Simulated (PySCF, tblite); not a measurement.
# C₃H₆O: protonation, NMR shifts, part 2 of 2

tblite 0.8.0 and PySCF 2.14.0. Atoms count from 0.

## Step 12: Protonation: wB97X-D3(BJ)/def2-TZVP

This step combines the energies above: geometries from PBE0-D3(BJ)/def2-SVP, zero-point and thermal terms from PBE0-D3(BJ)/def2-SVP.

What the job is given:

```
{"job": {"kind": "pa", "geom": {"xc": "PBE0", "basis": "def2-SVP", "d3": "d3bj", "grid": 1}, "hess": 1, "level": {"xc": "wB97X", "basis": "def2-TZVP", "d3": "d3bj"}}, "charge": 0, "multiplicity": 1}
C     -1.225461     0.362753    -0.211092
C     -0.103347    -0.317070     0.537481
C      1.280246    -0.176015    -0.051580
O     -0.301433    -0.941489     1.550992
H     -1.365187    -0.122057    -1.191115
H     -0.986010     1.419121    -0.409414
H     -2.155286     0.288270     0.366187
H      1.595741     0.879464    -0.018829
H      1.989272    -0.786150     0.521498
H      1.290727    -0.479261    -1.110278
```

Output (the driver's rows laid out field by field):

```text
protonation site by site, wB97X-D3(BJ)/def2-TZVP // PBE0-D3(BJ)/def2-SVP

row 1
  formula                 C3H7O
  charge                  1
  multiplicity            1
  smiles                  CC(C)=[OH+]
  kept                    yes
  pieces                  1
  point_group             C1
  atom                    3
  element                 O
  electronic              855.26
  enthalpy                828.1
  free_energy             797.01
  share_gas               1.0
```

It took 3.5 min on 1 thread of Intel Xeon Platinum 8488C, shared host; peak memory 0.6 GiB.

Energy given off on adding a proton (kJ/mol, gas phase, 298 K for the thermal columns):

```tsv
site	product	electronic	enthalpy	free energy
O3	CC(C)=[OH+]	855.3	828.1	797.0
```

## Step 13: NMR shifts: GIAO PBE0/pcSseg-1

The job, as its differences from that of step 12:

```diff
@@ -1,2 +1,2 @@
-{"job": {"kind": "pa", "geom": {"xc": "PBE0", "basis": "def2-SVP", "d3": "d3bj", "grid": 1}, "hess": 1, "level": {"xc": "wB97X", "basis": "def2-TZVP", "d3": "d3bj"}}, "charge": 0, "multiplicity": 1}
+{"job": {"kind": "nmr", "xc": "PBE0", "basis": "pcSseg-1", "pop": false}, "charge": 0, "multiplicity": 1}
 C     -1.225461     0.362753    -0.211092
```

Method: GIAO PBE0/pcSseg-1 NMR shielding, non-relativistic, gas phase.

The log of the run:

```text
coarse grid: 8064 points
cycle   1  E = -192.7489949954  dE =  3.801e-01  |g| = 7.785e-01  |ddm| = 2.596e+00
cycle   2  E = -192.3895146234  dE =  3.595e-01  |g| = 1.570e+00  |ddm| = 2.485e+00
cycle   3  E = -192.8674117044  dE = -4.779e-01  |g| = 1.517e-01  |ddm| = 1.949e+00
cycle   4  E = -192.8725878138  dE = -5.176e-03  |g| = 4.776e-02  |ddm| = 1.359e-01
cycle   5  E = -192.8731123105  dE = -5.245e-04  |g| = 5.802e-03  |ddm| = 3.596e-02
cycle   6  E = -192.8731180747  dE = -5.764e-06  |g| = 2.067e-03  |ddm| = 4.232e-03
final grid: 77064 points
cycle   7  E = -192.9074165127  dE =  2.443e-07  |g| = 1.276e-02  |ddm| = 1.734e-02
cycle   8  E = -192.9073289066  dE =  8.761e-05  |g| = 2.512e-02  |ddm| = 2.727e-02
cycle   9  E = -192.9074471104  dE = -1.182e-04  |g| = 1.674e-03  |ddm| = 1.918e-02
cycle  10  E = -192.9074477070  dE = -5.965e-07  |g| = 1.239e-04  |ddm| = 1.085e-03
cycle  11  E = -192.9074477105  dE = -3.483e-09  |g| = 2.600e-05  |ddm| = 1.907e-04
cycle  12  E = -192.9074477106  dE = -1.706e-10  |g| = 8.025e-06  |ddm| = 4.254e-05
converged SCF energy = -192.9074477106

GIAO shielding tensors (ppm)
atom      isotropic    diamagn.    paramagn.     s11        s22        s33       span
  0 C      153.274     252.672     -99.397    133.946    135.367    190.510     56.564
  1 C      -21.764     247.732    -269.495   -109.910    -58.210    102.829    212.739
  2 C      153.177     252.673     -99.496    133.649    135.348    190.533     56.884
  3 O     -371.246     399.560    -770.806   -975.172   -443.078    304.511   1279.683
  4 H       29.179      29.913      -0.734     26.459     28.577     32.503      6.043
  5 H       29.117      30.236      -1.119     26.233     29.073     32.044      5.810
  6 H       29.413      29.510      -0.096     26.376     27.674     34.190      7.814
  7 H       29.176      29.916      -0.740     26.434     28.624     32.472      6.038
  8 H       29.412      29.527      -0.115     26.377     27.681     34.177      7.800
  9 H       29.115      30.229      -1.114     26.257     29.023     32.065      5.808
```

Run time: 4.1 s. Hardware: 1 thread of Intel Xeon Platinum 8488C, shared host; peak memory 0.49 GiB.

The references, computed at this level on geometries of the same kind, shield at (ppm): ¹H TMS 31.27, ¹³C TMS 184.4, ¹⁷O H2O 334.6. Their shielding less the atom's gives the shift. The references are single molecules in the gas phase, so shifts against H2O, NH3, PH3, H3PO4 or CFCl3 are not on the usual liquid scales and can be off by tens of ppm. Atoms listed in one row are averaged.

```tsv
atoms	environment	σ (ppm)	δ (ppm)	δ scaled to CDCl3
C1	ketone carbonyl carbon	-21.8	206.2	199.7
C0, C2	methyl carbon α to a carbonyl	153.2	31.2	29.8
H4, H5, H6, H7, H8, H9	hydrogen on a methyl carbon α to a carbonyl	29.24	2.03	2.14
O3	ketone oxygen	-371.2	705.8	–
```

The scaled column applies a straight-line fit of computed shieldings to shifts measured in CDCl3 (root-mean-square error 0.21 ppm for H, 2.0 ppm for C).

## Step 14: NMR shifts (C₃H₇O+): GIAO PBE0/pcSseg-1

What the job is given:

```
{"job": {"kind": "nmr", "xc": "PBE0", "basis": "pcSseg-1", "pop": false}, "charge": 1, "multiplicity": 1}
C     -1.254206     0.438142    -0.340101
C     -0.100947    -0.052658     0.415325
C      1.266191    -0.009685    -0.113520
O     -0.352986    -0.527266     1.566827
H     -1.610824    -0.415539    -0.952361
H     -0.973971     1.236417    -1.039783
H     -2.077361     0.732334     0.324628
H      1.587834     1.049969    -0.096710
H      1.982890    -0.611899     0.461649
H      1.273352    -0.303066    -1.175338
H      0.426403    -0.884892     2.034004
```

Level: GIAO PBE0/pcSseg-1 NMR shielding, non-relativistic, gas phase.

The log of the run:

```text
coarse grid: 8688 points
cycle   1  E = -193.1307142753  dE =  7.276e-01  |g| = 5.685e-01  |ddm| = 2.692e+00
cycle   2  E = -193.0539189031  dE =  7.680e-02  |g| = 8.786e-01  |ddm| = 8.506e-01
cycle   3  E = -193.1929615661  dE = -1.390e-01  |g| = 1.207e-01  |ddm| = 5.113e-01
cycle   4  E = -193.1957880046  dE = -2.826e-03  |g| = 3.597e-02  |ddm| = 1.009e-01
cycle   5  E = -193.1960529008  dE = -2.649e-04  |g| = 5.450e-03  |ddm| = 2.769e-02
cycle   6  E = -193.1960587831  dE = -5.882e-06  |g| = 1.795e-03  |ddm| = 5.181e-03
final grid: 82440 points
cycle   7  E = -193.2282339291  dE = -1.318e-05  |g| = 9.152e-03  |ddm| = 1.645e-02
cycle   8  E = -193.2282065775  dE =  2.735e-05  |g| = 1.528e-02  |ddm| = 1.394e-02
cycle   9  E = -193.2282497462  dE = -4.317e-05  |g| = 1.051e-03  |ddm| = 8.876e-03
cycle  10  E = -193.2282499728  dE = -2.267e-07  |g| = 8.845e-05  |ddm| = 6.065e-04
cycle  11  E = -193.2282499745  dE = -1.638e-09  |g| = 3.248e-05  |ddm| = 1.113e-04
cycle  12  E = -193.2282499747  dE = -2.487e-10  |g| = 9.037e-06  |ddm| = 3.353e-05
converged SCF energy = -193.2282499747

GIAO shielding tensors (ppm)
atom      isotropic    diamagn.    paramagn.     s11        s22        s33       span
  0 C      151.290     251.458    -100.168    119.103    152.552    182.216     63.113
  1 C      -73.803     257.840    -331.643   -237.553    -95.547    111.691    349.244
  2 C      148.089     253.674    -105.585    118.664    140.680    184.925     66.261
  3 O      -18.155     389.434    -407.589   -263.392    -16.488    225.415    488.807
  4 H       27.904      27.069       0.835     24.787     25.515     33.410      8.624
  5 H       27.753      28.626      -0.873     24.352     27.409     31.498      7.147
  6 H       27.747      27.045       0.701     23.873     26.032     33.335      9.463
  7 H       27.668      27.751      -0.082     24.459     25.957     32.589      8.131
  8 H       28.529      28.915      -0.386     24.762     26.945     33.881      9.119
  9 H       27.443      28.897      -1.453     24.022     26.775     31.534      7.513
 10 H       20.544      30.062      -9.517     18.272     19.589     23.772      5.499
```

Run time: 4.8 s. Hardware: 1 thread of Intel Xeon Platinum 8488C, shared host; peak memory 0.52 GiB.

Shifts follow as δ = σ(reference) − σ, with reference shieldings (ppm) from runs at the same level and on the same kind of geometry: ¹H TMS 31.27, ¹³C TMS 184.4, ¹⁷O H2O 334.6. The references are single molecules in the gas phase, so shifts against H2O, NH3, PH3, H3PO4 or CFCl3 are not on the usual liquid scales and can be off by tens of ppm. Atoms listed in one row are averaged.

```tsv
atoms	environment	σ (ppm)	δ (ppm)
C1	ketone carbonyl carbon	-73.8	258.2
C2	methyl carbon α to a carbonyl	148.1	36.3
C0	methyl carbon α to a carbonyl	151.3	33.1
H10	hydrogen on an oxygen bonded to C	20.54	10.72
H4, H5, H6	hydrogen on a methyl carbon α to a carbonyl	27.80	3.47
H7, H8, H9	hydrogen on a methyl carbon α to a carbonyl	27.88	3.39
O3	oxygen bonded to C, H	-18.2	352.7
```

## Step 15: Spectra of the species

What the job is given:

```
{"job": {"kind": "pa", "geom": {"xc": "PBE0", "basis": "def2-SVP", "d3": "d3bj", "grid": 1}, "hess": 1, "level": {"xc": "wB97X", "basis": "def2-TZVP", "d3": "d3bj"}, "spectra": true}, "charge": 0, "multiplicity": 1}
C     -1.225461     0.362753    -0.211092
C     -0.103347    -0.317070     0.537481
C      1.280246    -0.176015    -0.051580
O     -0.301433    -0.941489     1.550992
H     -1.365187    -0.122057    -1.191115
H     -0.986010     1.419121    -0.409414
H     -2.155286     0.288270     0.366187
H      1.595741     0.879464    -0.018829
H      1.989272    -0.786150     0.521498
H      1.290727    -0.479261    -1.110278
```

The log of the run:

```text
nmr CC(C)=O +0: GIAO PBE0/pcSseg-1 NMR shielding, non-relativistic, gas phase
nmr CC(C)=[OH+] +1: GIAO PBE0/pcSseg-1 NMR shielding, non-relativistic, gas phase
```

It took 9 s on 1 thread of Intel Xeon Platinum 8488C, shared host; peak memory 0.52 GiB.

This step only lists the spectra that were run on the species above.

## Step 16: Outcome

What follows sums up all 2 parts.

| quantity | value |
| --- | --- |
| strongest single infrared mode (GFN2-xTB) | 1784 cm⁻¹, 342 km/mol |
| zero-point energy (GFN2-xTB) | 51.7 kcal/mol |
| point group | C2 |
| rotational constants (main isotopes) | 10.20, 8.55, 4.94 GHz |
| proton affinity (−ΔH), O3 (wB97X-D3(BJ)/def2-TZVP) | 828.1 kJ/mol |
| ¹³C shifts against TMS (PBE0/pcSseg-1, means over atoms taken as alike) | 206.2, 31.2 ppm |
| ¹H shifts against TMS (PBE0/pcSseg-1, means over atoms taken as alike) | 2.03 ppm |
| ¹⁷O shifts against H2O (PBE0/pcSseg-1) | 705.8 ppm |

All 24 modes are real, so the xTB geometry is a minimum. The strongest single mode, at 1784 cm⁻¹, moves mainly C1 and O3. GFN2-xTB is a fitted tight-binding method: band positions and strengths are rough. Its intensities can rank the bands wrongly. Relaxing lowered the energy by 0.026 eV in 6 steps; the close pair that moved most is C2–H9, from 1.087 to 1.101 Å (PBE0/def2-SVP). The proton affinity (−ΔH) at O3 is 828.1 kJ/mol at wB97X-D3(BJ)/def2-TZVP; zero-point and thermal terms move it by -27.2 kJ/mol from the electronic value. The most deshielded carbon is C1 (ketone carbonyl carbon), at 206.2 ppm: the double bond to the heteroatom, with no lone-pair donor beside it, deshields it most. At PBE0/pcSseg-1: The largest span, 1280 ppm, is at O3, where the paramagnetic term is -771 ppm.
